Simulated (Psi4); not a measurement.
# H4NP (SMILES N=[PH3]) at M06-L/cc-pVTZ (sweep point 3)

What is the vertical electron affinity of H4NP at M06-L/cc-pVTZ (sweep point 3)? 

Program for the calculation: Psi4 1.11.

## (1) The structure to begin with

The species is H4NP (6 atoms), typed as a singlet with charge 0. SMILES: `N=[PH3]`. The shape comes from GFN2-xTB, which is rough for such elements, and wasn't checked as a minimum.

Bond lengths: N1–P2 1.541 Å, N1–H3 1.008 Å, P2–H4 1.400 Å, P2–H5 1.400 Å, P2–H6 1.376 Å. Angles: N1–P2–H4 122.7°, N1–P2–H5 122.7°, N1–P2–H6 107.3°, P2–N1–H3 115.5°, H4–P2–H5 97.9°, H4–P2–H6 101.3°, H5–P2–H6 101.2°.

## (2) A single-point energy at M06-L/cc-pVTZ (sweep point 3)

h4np.inp reads:

```
memory 1600 mb

molecule m {
  0 1
  N      0.614450    -0.712610     0.868100
  P     -0.156770     0.225050    -0.081540
  H      1.035260    -1.519270     0.433750
  H     -1.299680    -0.179570    -0.781270
  H      0.465280     0.930830    -1.118320
  H     -0.658550     1.255570     0.679280
  symmetry c1
}

set {
  basis cc-pVTZ
  reference rks
  puream true
  scf_type pk
  dft_radial_points 99
  dft_spherical_points 590
}

e_tot = energy('m06-l')
```

Launch:

```
$ psi4 h4np.inp h4np.out -n 1
```

h4np.out (excerpt; [...] marks lines left out):

```text
[...]
  Running in c1 symmetry.
[...]
  Nuclear repulsion =   66.191009531758780
[...]
  Multiplicity = 1
[...]
  Nalpha       = 13
  Nbeta        = 13
[...]
   @RKS iter   1:  -398.14764926874892    1.70616e-01   7.43188e-03 ADIIS/DIIS
[...]
   @RKS iter   9:  -398.48940085557314   -3.79691e-08   6.10858e-07 DIIS
[...]
    Orbital Energies [Eh]
    ---------------------
    Doubly Occupied:
       1A    -76.817131     2A    -14.118430     3A     -6.560745
       4A     -4.671395     5A     -4.670560     6A     -4.668026
       7A     -0.809527     8A     -0.604106     9A     -0.432537
      10A     -0.394074    11A     -0.377458    12A     -0.243697
      13A     -0.207900
[...]
  @RKS Final Energy:  -398.48940085557314
   => Energetics <=
    Nuclear Repulsion Energy =             66.1910095317587803
    One-Electron Energy =                -680.0172452876965963
    Two-Electron Energy =                 247.0807827102225644
    DFT Exchange-Correlation Energy =     -31.7439478098579748
    Empirical Dispersion Energy =           0.0000000000000000
    VV10 Nonlocal Energy =                  0.0000000000000000
    Total Energy =                       -398.4894008555731375
[...]
 Multipole Moments:
 ------------------------------------------------------------------------------------
     Multipole            Electronic (a.u.)      Nuclear  (a.u.)        Total (a.u.)
 ------------------------------------------------------------------------------------
 L = 1.  Multiply by 2.5417464519 to convert [e a0] to [Debye]
 Dipole X            :          0.1092719           -0.4762264           -0.3669545
 Dipole Y            :         -0.0861154            0.3972499            0.3111345
 Dipole Z            :          0.2899652           -1.1746566           -0.8846914
 Magnitude           :                                                    1.0070448
[...]
```

Wall time 35 s (1 thread of Intel Xeon Platinum 8488C (Sapphire Rapids), shared host); peak memory 0.95 GiB.

## (3) The doublet anion

calc.dat reads:

```
memory 1.6 GB

molecule {
  -1 2
  N      0.614450    -0.712610     0.868100
  P     -0.156770     0.225050    -0.081540
  H      1.035260    -1.519270     0.433750
  H     -1.299680    -0.179570    -0.781270
  H      0.465280     0.930830    -1.118320
  H     -0.658550     1.255570     0.679280
  symmetry c1
}

set basis cc-pVTZ
set reference uks
set puream true
set scf_type pk
set dft_radial_points 99
set dft_spherical_points 590
set maxiter 150

E, wfn = energy("m06-l", return_wfn=True)
```

Launch:

```
$ psi4 -i calc.dat -o calc.out -n 1
```

calc.out (excerpt; [...] marks lines left out):

```text
[...]
  Running in c1 symmetry.
[...]
  Nuclear repulsion =   66.191009531758780
[...]
  Multiplicity = 2
[...]
  Nalpha       = 14
  Nbeta        = 13
[...]
   @UKS iter   2:  -394.55318948331626    3.33272e+00   1.72819e-02 ADIIS/DIIS
[...]
   @UKS iter  16:  -398.38950203695879   -3.67606e-08   4.38198e-07 DIIS
[...]
   @S^2 Observed:                7.526057057E-01
[...]
  @UKS Final Energy:  -398.38950203695879
   => Energetics <=
    Nuclear Repulsion Energy =             66.1910095317587803
    One-Electron Energy =                -685.9310955008755855
    Two-Electron Energy =                 253.2686133369602146
    DFT Exchange-Correlation Energy =     -31.9180294048022795
    Empirical Dispersion Energy =           0.0000000000000000
    VV10 Nonlocal Energy =                  0.0000000000000000
    Total Energy =                       -398.3895020369587883
[...]
 Multipole Moments:
 ------------------------------------------------------------------------------------
     Multipole            Electronic (a.u.)      Nuclear  (a.u.)        Total (a.u.)
 ------------------------------------------------------------------------------------
 L = 1.  Multiply by 2.5417464519 to convert [e a0] to [Debye]
 Dipole X            :          0.1216389           -0.4762264           -0.3545875
 Dipole Y            :          0.0037425            0.3972499            0.4009923
 Dipole Z            :          0.6444476           -1.1746566           -0.5302090
 Magnitude           :                                                    0.7534247
[...]
```

Run time: 79 s. Hardware: 1 thread of Intel Xeon Platinum 8488C (Sapphire Rapids), shared host; peak memory 0.95 GiB.

## (4) What came out

Level: M06-L/cc-pVTZ (sweep point 3).

```
                                         quantity          value
                       singlet H4NP: total energy  -398.48940 Eh
                      singlet H4NP: dipole moment         2.56 D
                        singlet H4NP: HOMO energy       -5.66 eV
                        singlet H4NP: LUMO energy        0.23 eV
                      singlet H4NP: HOMO–LUMO gap        5.88 eV
                      doublet anion: total energy  -398.38950 Eh
doublet anion: HOMO energy (highest over α and β)        5.03 eV
 doublet anion: LUMO energy (lowest over α and β)        5.40 eV
                              doublet anion: ⟨S²⟩          0.753
vertical electron affinity (to the doublet anion)      -2.718 eV
```

In words: The anion lies 2.72 eV (262 kJ/mol) above the neutral: the electron isn't bound at this level, and such a value depends on the basis. Without diffuse functions anions come out too high. The HOMO of this anion lies above zero, so its frontier levels hang on the basis. The HOMO (doublet anion) lies at positive energy, 5.03 eV, as semi-local functionals often give for anions: either the electron is unbound or self-interaction and a compact basis push the level up; values depend on the basis.
